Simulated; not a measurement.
Ideal-gas functions of ClH3NSi, SMILES `[NH][SiH2]Cl` radical at 400 K and 1 bar, from a frequency run at PBE0-D4/def2-TZVP.

Molar mass 80.57 g/mol, point group Cs (symmetry number 1), electronic degeneracy 2, moments of inertia 25.188, 123.802, 142.936 u Å². Harmonic wavenumbers (cm⁻¹, unscaled): 211, 238, 491, 550, 692, 737, 785, 913, 925, 2218, 2224, 3478.

Use S(trans) = R[1.5 ln M + 2.5 ln T − 1.1517]; rotational temperatures θ = 24.2544 K / I; S(rot) = R[ln(√π/σ · √(T³/θAθBθC)) + 1.5]; for each mode x = 1.438777 ν̃/T, S = R[x/(eˣ − 1) − ln(1 − e⁻ˣ)] and H = RT x/(eˣ − 1); 1 cm⁻¹ = 0.0119627 kJ/mol; R = 8.31446 J/(mol·K).

Task: By hand: the entropy, in J/(mol·K).

Result: Translation 169.7. Rotation: θ = 0.9629, 0.1959, 0.1697 K, giving 106.3. Vibration, mode by mode: 10.80, 9.86, 4.59, 3.88, 2.59, 2.28, 1.99, 1.38, 1.33, 0.03, 0.03, 0.00, in all 38.8. Electronic 5.8. Sum 320.6 J/(mol·K).

Task: By hand: H − E and G − E in kJ/mol, counted from the electronic energy.

Result: Zero-point energy ½ × 13462 × 0.0119627 = 80.5; thermal vibration 9.5; translation, rotation and pV give 4 RT = 13.3. H − E = 103.3 kJ/mol, and G − E = 103.3 − 400 × 320.6/1000 = -24.9 kJ/mol.

Vibration gives 12 % of the entropy. The sum counts one conformer and one mirror image; others add a mixing term.

Wall times of runs on this molecule (6 atoms): PBE0-D4/def2-TZVP relaxation, 22 s; PBE0-D4/def2-TZVP vibrational analysis, 58 s. They ran on 2 threads (processor not recorded). The program was a development build.
